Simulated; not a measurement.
Reaction: C4H6 (but-1-yne, SMILES C#CCC) → C3H3 (SMILES C(#C)[CH2], doublet) + CH3 (SMILES [CH3], doublet) (the C-C bond breaks)
Each species at its own B3LYP-D3(BJ)/def2-TZVP minimum.

Total energies in hartree. UHF or UKS for unpaired electrons; spin-orbit terms are left out. Correlated methods leave the cores frozen. No relativity. The UHF reference of C3H3 (C#C[CH2], doublet) is spin-contaminated (<S^2> up to 0.21 over the pure value in the sets run).

```csv
species,HF/cc-pVTZ,CCSD(T)/cc-pVTZ,HF/cc-pVQZ,CCSD(T)/cc-pVQZ,CCSD(T)/cc-pVDZ,CCSDT(Q)/cc-pVDZ
1: C4H6 (SMILES C#CCC),-154.95621,-155.67425,-154.96615,-155.71932,-155.51253,-155.51483
"2: C3H3 (SMILES [CH2]C#C, doublet)",-115.29335,-115.77806,-115.30065,-115.81044,-115.66330,-115.66591
"3: CH3 (SMILES [CH3], doublet)",-39.57748,-39.76098,-39.58026,-39.77245,-39.71583,-39.71634
```

Problem. Work out the bond dissociation energy (enthalpy at 298 K, B3LYP-D3(BJ) rigid-rotor harmonic-oscillator terms) in kcal/mol: take Hartree-Fock from cc-pVQZ, extrapolate the CCSD(T) correlation energy as X^-3 (X = 3, 4), and add CCSDT(Q) - CCSD(T) in cc-pVDZ. The further terms named in the bracket sum to -0.01071 hartree. 1 hartree = 627.51 kcal/mol.

Solution. 
Species 1: correlation (64·(-0.75317) - 27·(-0.71804))/37 = -0.77881; step -0.00230; E1 = -154.96615 + (-0.77881) + (-0.00230) = -155.74726
Species 2: correlation (64·(-0.50979) - 27·(-0.48471))/37 = -0.52809; step -0.00261; E2 = -115.30065 + (-0.52809) + (-0.00261) = -115.83135
Species 3: correlation (64·(-0.19219) - 27·(-0.18350))/37 = -0.19853; step -0.00051; E3 = -39.58026 + (-0.19853) + (-0.00051) = -39.77930
-1·E1 +1·E2 +1·E3 -0.01071 = 0.12590 hartree = 79.0 kcal/mol.
